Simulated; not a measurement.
The input, for the program:

```yaml
crystal:
  periodic: [false, false, false]
  atoms:
    - {symbol: B, position_ang: [0.000000, 0.000000, 0.000000]}
    - {symbol: B, position_ang: [0.000000, 0.000000, 1.948000]}
basis:
  gaussian: {orbitals: cc-pVDZ}
magnetization: {spin_polarized: false, initial_magnetization: 2}
correlation: {method: ccsdt, electrons: outside_noble_gas}
scf: {omitted_lower_state_checks: [cluster_reference]}
output: {forces: true}
```

```sh
$ dft run in.yaml --threads 1 --pin off --events-out ev --progress --plain --max-ram 2393MiB
```

Question: Roughly how long does this take on 1 thread of Arm Neoverse V1, shared host, and how much host memory?

Answer: 9.5 s wall and 0.16 GiB.

```
these checks for a lower state are left out or cut short: cluster_reference
492 factors; integrals over basis functions are off by at most 9.9e-8 eV
mean field evaluation 1: about -1334.9581 eV, gradient 3.9e0 eV
mean field evaluation 2: about -1334.9593 eV, gradient 3.9e0 eV
mean field evaluation 4: about -1335.1715 eV, gradient 4.3e-1 eV
mean field evaluation 8: about -1335.1735 eV, gradient 3.6e-5 eV
mean field evaluation 16: about -1335.9211 eV, gradient 2.6e0 eV
mean field evaluation 32: about -1336.0107 eV, gradient 2.1e-1 eV
mean field evaluation 64: about -1336.0105 eV, gradient 1.4e-6 eV
mean field evaluation 96: about -1335.1939 eV, gradient 8.5e-2 eV
mean field evaluation 128: about -1335.1735 eV, gradient 2.6e-4 eV
mean field -1336.07564875 eV, -49.0998744670 hartree, gradient 2.9e-6 eV, S^2 2.000000; 14 other end points of the search recorded, 0 dependent functions left out
2 core orbitals not correlated: weight in the atoms' cores, before any rotation towards them, 1.000 or more for the frozen orbitals, at most 0.000 for the correlated occupied ones
reference -1336.07564875 eV, -49.0998744670 hartree; 4, 2 occupied and 22, 24 virtual orbitals, 492 factors
second order -2.61741917 eV of doubles, -0.06580216 eV of singles
cycle   1  -3.30540218 eV  change   -6.2e-1 eV  update   1.0e-1
...
cycle  15  -4.21466685 eV  change   -1.8e-6 eV  update   3.5e-5
cycle  16  -4.21470171 eV  change   -3.5e-5 eV  update   1.7e-5
cycle  17  -4.21471950 eV  change   -1.8e-5 eV  update   9.3e-6
cycle  18  -4.21471744 eV  change    2.1e-6 eV  update   4.1e-6
cycle  19  -4.21471257 eV  change    4.9e-6 eV  update   2.4e-6
cycle  20  -4.21470798 eV  change    4.6e-6 eV  update   1.5e-6
cycle  21  -4.21470799 eV  change   -8.8e-9 eV  update   8.3e-7
cycle  22  -4.21470914 eV  change   -1.1e-6 eV  update   4.4e-7
cycle  23  -4.21470987 eV  change   -7.3e-7 eV  update   2.4e-7
cycle  24  -4.21471004 eV  change   -1.7e-7 eV  update   1.3e-7
the calculation of the forces begins
Total energy: -1340.29035879 eV, -49.2547622042 hartree
Atom 0 at     0.000000     0.000000     0.000000 Å, force     0.000000     0.000000     1.376653 eV/Å
Atom 1 at     0.000000     0.000000     1.948000 Å, force    -0.000000     0.000000    -1.376653 eV/Å
Dipole moment:     0.000000     0.000000     0.003270 e Å
Checks for a lower state left out: cluster_reference
```

Forces (eV/Å):
```
B    0.000  0.000  1.377
B    0.000  0.000 -1.377
```
